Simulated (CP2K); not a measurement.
**SiHF (SMILES F[SiH]): PM6**

Aim: the vertical electron affinity of SiHF at PM6, from 2 runs. 

Program for the calculation: CP2K 2026.2.

2 further runs of the same task are left out: 2 that didn't finish.

### Step 1. Starting point

SiHF: 3 atoms, total charge 0, spin state singlet. SMILES: `F[SiH]`. The shape is that of a PBE0-D4/def2-TZVP optimisation.

Bond lengths: F1–Si2 1.612 Å, Si2–H3 1.541 Å. Angles: F1–Si2–H3 96.3°.

### Step 2. A single-point energy at PM6

File molecule.xyz:

```xyz
3

F     -1.090200     0.024400    -0.602300
Si     0.186800     0.629400     0.173800
H      0.892400    -0.718600     0.415300
```

File mol.inp:

```
&GLOBAL
    PROJECT mol
    RUN_TYPE ENERGY
    PRINT_LEVEL MEDIUM
&END

&FORCE_EVAL
    METHOD QS
    &DFT
        CHARGE 0
        MULTIPLICITY 1
        &QS
            METHOD PM6
            EPS_DEFAULT 1.0E-10
            &SE
                &COULOMB
                    CUTOFF [angstrom] 50
                    RC_RANGE [angstrom] 0
                &END
                &EXCHANGE
                    CUTOFF [angstrom] 50
                    RC_RANGE [angstrom] 0
                &END
            &END
        &END
        &POISSON
            PERIODIC NONE
            POISSON_SOLVER ANALYTIC
        &END
        &SCF
            SCF_GUESS ATOMIC
            EPS_SCF 1.0E-06
            MAX_SCF 150
            ADDED_MOS 8
            &DIAGONALIZATION
                ALGORITHM STANDARD
            &END
            &MIXING
                METHOD DIRECT_P_MIXING
                ALPHA 0.4
            &END
        &END
        &PRINT
            &MOMENTS
                PERIODIC F
                REFERENCE COM
                MAX_MOMENT 1
            &END
            &MO ON
                ENERGIES T
                OCCUPATION_NUMBERS T
                NDIGITS 6
                &EACH
                    QS_SCF 0
                &END
                ADD_LAST NUMERIC
            &END
            &HIRSHFELD OFF
            &END
        &END
    &END
    &SUBSYS
        &CELL
            ABC [angstrom] 18 17.3 17
            PERIODIC NONE
        &END
        &TOPOLOGY
            COORD_FILE_NAME molecule.xyz
            COORD_FILE_FORMAT XYZ
            &CENTER_COORDINATES
            &END
        &END
    &END
&END
```

The run is started by

```bash
$ OMP_NUM_THREADS=1 cp2k.psmp mol.inp > mol.out
```

The program printed:

```text
CP2K| version string:                                       CP2K version 2026.2
[...]
 GLOBAL| Method name                                                        CP2K
[...]
 GLOBAL| Run type                                                         ENERGY
[...]
                             - Atoms:                                          3
[...]
                             - Spherical basis functions:                     14
[...]
 Number of electrons:                                                         12
[...]
     1 P_Mix/Diag. 0.40E+00    0.0     0.94402643       -18.8023061986 -1.88E+01
[...]
    17 DIIS/Diag.  0.13E-06    0.0     0.00000043       -20.4554601379 -1.12E-11
  *** SCF run converged in    17 steps ***
  Core-core repulsion energy [eV]:                            230.59999524134153
  Core Hamiltonian energy [eV]:                              -931.03676549400132
  Two-electron integral energy [eV]:                          287.63078495534404
  Electronic energy [eV]:                                    -787.22137301632927
  Total energy [eV]:                                         -556.62137777498765
  Atomic reference energy [eV]:                               555.61154863036290
  Heat of formation [kcal/mol]:                               -23.28721513670797
[...]
 SE_DIPOLE| Moment [Debye]         -1.85834210      -0.45940234      -1.08252996
 SE_DIPOLE| Derivative [a.u.]       0.00000000       0.00000000       0.00000000
 ENERGY| Total FORCE_EVAL ( QS ) energy [hartree]            -20.455460137903852
[...]
```

It took 1.1 s on 1 thread of Intel Xeon at 2.70GHz, shared host; peak memory 0.19 GiB.

### Step 3. The doublet anion at the same level

molecule.xyz is that of step 2.

File job.inp:

```
&global
   project job
   run_type ENERGY
   print_level MEDIUM
&end global

&force_eval
   method Quickstep
   &dft
      charge -1
      multiplicity 2
      uks T
      &qs
         method PM6
         eps_default 1.0E-10
         &se
            &coulomb
               cutoff [angstrom] 50
               rc_range [angstrom] 0
            &end coulomb
            &exchange
               cutoff [angstrom] 50
               rc_range [angstrom] 0
            &end exchange
         &end se
      &end qs
      &poisson
         periodic NONE
         poisson_solver ANALYTIC
      &end poisson
      &scf
         scf_guess ATOMIC
         eps_scf 1.0E-06
         max_scf 150
         added_mos 8
         &diagonalization
            algorithm STANDARD
         &end diagonalization
         &mixing
            method DIRECT_P_MIXING
            alpha 0.4
         &end mixing
      &end scf
      &print
         &moments
            periodic F
            reference COM
            max_moment 1
         &end moments
         &mo ON
            energies T
            occupation_numbers T
            ndigits 6
            &each
               qs_scf 0
            &end each
            add_last NUMERIC
         &end mo
         &hirshfeld OFF
         &end hirshfeld
      &end print
   &end dft
   &subsys
      &cell
         abc 18 17.3 17
         periodic NONE
      &end cell
      &topology
         coord_file_name molecule.xyz
         coord_file_format XYZ
         &center_coordinates
         &end center_coordinates
      &end topology
   &end subsys
&end force_eval
```

The run is started by

```bash
$ OMP_NUM_THREADS=1 cp2k.psmp -i job.inp > job.out 2>&1
```

The program printed:

```text
CP2K| version string:                                       CP2K version 2026.2
[...]
 GLOBAL| Method name                                                        CP2K
[...]
 GLOBAL| Run type                                                         ENERGY
[...]
 *** WARNING in qs_environment.F:2210 :: More added MOs requested than     ***
 *** available. The full set of unoccupied MOs will be used. Use           ***
 *** 'ADDED_MOS -1' to always use all available MOs and to get rid of this ***
[...]
                             - Atoms:                                          3
[...]
                             - Spherical basis functions:                     14
[...]
 Number of electrons:                                                          7
[...]
     1 P_Mix/Diag. 0.40E+00    0.0     0.50136978       -18.9760474653 -1.90E+01
[...]
    16 DIIS/Diag.  0.17E-06    0.0     0.00000064       -20.5065352178 -4.42E-11
  *** SCF run converged in    16 steps ***
  Core-core repulsion energy [eV]:                            230.59999524134153
  Core Hamiltonian energy [eV]:                              -955.98909527534079
  Two-electron integral energy [eV]:                          334.75579730966592
  Electronic energy [eV]:                                    -788.61119662050783
  Total energy [eV]:                                         -558.01120137916621
  Atomic reference energy [eV]:                               555.61154863036290
  Heat of formation [kcal/mol]:                               -55.33731137809207
[...]
 SE_DIPOLE| Moment [Debye]          0.55371803       1.50375472       0.47476118
 SE_DIPOLE| Derivative [a.u.]       0.00000000       0.00000000       0.00000000
 ENERGY| Total FORCE_EVAL ( QS ) energy [hartree]            -20.506535217786041
[...]
```

Run time: 1.1 s. Hardware: 1 thread of Intel Xeon at 2.70GHz, shared host; peak memory 0.19 GiB.

### Step 4. Results

Level: PM6.

```
                                         quantity           value
                       singlet SiHF: total energy    -20.45546 Eh
                      singlet SiHF: dipole moment          2.20 D
                        singlet SiHF: HOMO energy        -7.87 eV
                        singlet SiHF: LUMO energy        -1.26 eV
                      singlet SiHF: HOMO–LUMO gap         6.60 eV
                  singlet SiHF: heat of formation  -23.3 kcal/mol
                      doublet anion: total energy    -20.50654 Eh
doublet anion: HOMO energy (highest over α and β)        -1.50 eV
 doublet anion: LUMO energy (lowest over α and β)         3.86 eV
                 doublet anion: heat of formation  -55.3 kcal/mol
vertical electron affinity (to the doublet anion)        1.390 eV
```

In words: At fixed nuclei the extra electron is bound by 1.39 eV (134 kJ/mol). A minimal valence basis can't be trusted even for the sign of an electron affinity.
